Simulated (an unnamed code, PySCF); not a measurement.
Complex: HF (SMILES F) (first 2 atoms) with HF (SMILES F); geometry from B3LYP-D3(BJ)/def2-TZVP.
(charge 0, multiplicity 1):
```csv
atom,x (Å),y (Å),z (Å)
F,-0.0844,0.7166,-0.1492
H,-0.0478,0.5509,0.7670
F,0.3556,-0.0659,2.4152
H,1.0305,-0.7027,2.4125
```

Monomers are frozen at their geometry in the pair; levels with a basis set take the counterpoise correction. Rows marked so take none.

Frozen-core correlation. CBS: X⁻³ extrapolation of the correlation energy, Hartree–Fock from the larger set. Rows in 3-21G, 6-31G* carry no dispersion term and start afresh at each structure (6-31G* with six Cartesian d functions).

Codes used: unnamed code; PySCF for 3-21G rows, 6-31G* rows.

### Question
What is the computed interaction energy (HF/6-31G* (no counterpoise))?

### Answer
-6.2 kcal/mol

### Question
Predict the interaction energy from MP2/CBS(aug-cc-pVTZ, aug-cc-pVQZ).

### Answer
-4.6 kcal/mol

### Question
What interaction energy does B3LYP/3-21G (no counterpoise) give?

### Answer
-14.0 kcal/mol
